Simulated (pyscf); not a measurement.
**Four-centre exchange: H₂As–InH₂ + SiH₄ -> H₃Si–AsH–InH₂ + H₂**

Gas phase, singlet surface, charge 0. Bonds broken: As1–H3, Si7–H8. Bonds formed: As1–Si7, H3–H8. PySCF, gas phase, ωB97X-D3(BJ)/def2-SVP geometries.

Transition state (Å):

```xyz
11

As    -2.5961    -0.2137    -0.3286
In    -1.4905     0.7128     1.8032
H     -1.1003    -1.0061    -0.8651
H     -2.7487     1.0264    -1.1809
H     -1.1616    -0.5157     2.9610
H     -1.3007     2.4062     1.9902
Si    -0.0013     0.3362    -0.7836
H     -0.0088    -1.3391    -0.8146
H      0.5862     0.2426     0.6172
H      0.8720     0.2499    -2.0019
H     -0.3880     1.7969    -0.8432
```

One imaginary mode, 1569i cm⁻¹; descent along it reached the two sides named, in the forms told below.

| bond | change | reactant side (Å) | saddle | product side |
|---|---|---|---|---|
| As1–H3 | breaks | 1.520 | 1.776 | 3.2 |
| Si7–H8 | breaks | 1.485 | 1.676 | 3.7 |
| As1–Si7 | forms | 4.0 | 2.7 | 2.348 |
| H3–H8 | forms | 3.0 | 1.142 | 0.761 |

Electronic energies relative to the separated reactants (kcal/mol):

```
level                   barrier  reaction energy  reverse barrier
----------------------  -------  ---------------  ---------------
ωB97X-D3(BJ)/def2-TZVP     57.0             -9.5             66.5
PBE/def2-TZVP              52.7             -4.2             56.9
r²SCAN/def2-TZVP           54.8             -5.1             59.9
B3LYP-D3(BJ)/def2-TZVP     60.4             -2.9             63.3
PBE0-D3(BJ)/def2-TZVP      54.3             -5.3             59.6
M06-2X/def2-TZVP           60.7             -5.5             66.2
ωB97M-D3(BJ)/def2-TZVP     62.8             -2.4             65.2
HF/def2-TZVP               90.4             +6.7             83.8
```

With ωB97M-D3(BJ)/def2-TZVP energies and thermal terms (ideal gas, 1 atm, RRHO with modes under 100 cm⁻¹ raised to 100, one conformer, R ln 2 for chiral ones without a mode under 150 cm⁻¹), in kcal/mol:

```
T (K)   ΔH‡    ΔG‡    ΔH    ΔG
-----  ----  -----  ----  ----
298    62.1   72.9  -3.3  -1.4
600    62.4   83.8  -1.9   0.0
900    63.1   94.3  -1.0  +0.7
1200   63.9  104.6  -0.5  +1.2
```

On the reactant side the descent ends in a complex, 6.0 kcal/mol under the separated species and 63.0 kcal/mol under the saddle at ωB97X-D3(BJ)/def2-TZVP. On the product side the descent ends in an adduct with a In–Si contact (not fully relaxed), 1.1 kcal/mol under the separated species and 67.6 kcal/mol under the saddle at ωB97X-D3(BJ)/def2-TZVP. At the saddle there is also a short H–Si contact that neither side keeps. From the product side, H₃Si–AsH• + InH₂• + H₂ lies, by one bond made or cut, 7.6 kcal/mol under this saddle at ωB97M-D3(BJ). The same reactants have a lower exit, to AsH₂• + InH₂• + SiH₄ (no saddle counted: cutting one bond costs +56.9 kcal/mol at ωB97M-D3(BJ), against +62.8 kcal/mol here). In H₃Si–AsH–InH₂ the In atom leans towards the SiH₃ group; silicon has no lone pair there, so this is not a dative Si→In bond. This is the saddle that the search found; another between the same sides may lie lower. Elements up to Kr have no core potential and no relativistic terms here. Elements past Kr carry the def2 core potentials, without spin-orbit coupling.
